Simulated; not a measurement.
The input, for the program:

```yaml
crystal:
  periodic: [false, false, false]
  atoms:
    - {symbol: Mg, position_ang: [0.000000, 0.000000, 0.000000]}
    - {symbol: H, position_ang: [0.000000, 0.000000, 1.744200]}
basis:
  gaussian: {orbitals: cc-pVQZ}
magnetization: {spin_polarized: true, initial_magnetization: 1}
hamiltonian: {xc: {name: PBE}}
output: {orbitals: {seedname: orbitals}}
```

```sh
$ dft run in.yaml --threads 1 --pin off --events-out ev --progress --plain --max-ram 2393MiB
```

The program prints:

```
371 factors; their error is unknown
mean field evaluation 1: about -5454.6275 eV, gradient 1.1e1 eV
mean field evaluation 2: about -5452.9786 eV, gradient 1.4e1 eV
mean field evaluation 4: about -5455.9406 eV, gradient 1.9e-1 eV
mean field evaluation 8: about -5455.9253 eV, gradient 1.6e-3 eV
mean field -5455.92525965 eV, -200.5015551332 hartree, gradient 1.3e-5 eV, S^2 0.752672; 0 other end points of the search recorded, 0 dependent functions left out
reference -5455.92530789 eV, -200.5015569059 hartree; 7, 6 occupied and 82, 83 virtual orbitals, 371 factors
Total energy: -5455.92530789 eV, -200.5015569059 hartree
```

Ran on 1 thread of AMD EPYC 7B13, shared host: 0.94 s wall, 0.12 GiB peak host memory.
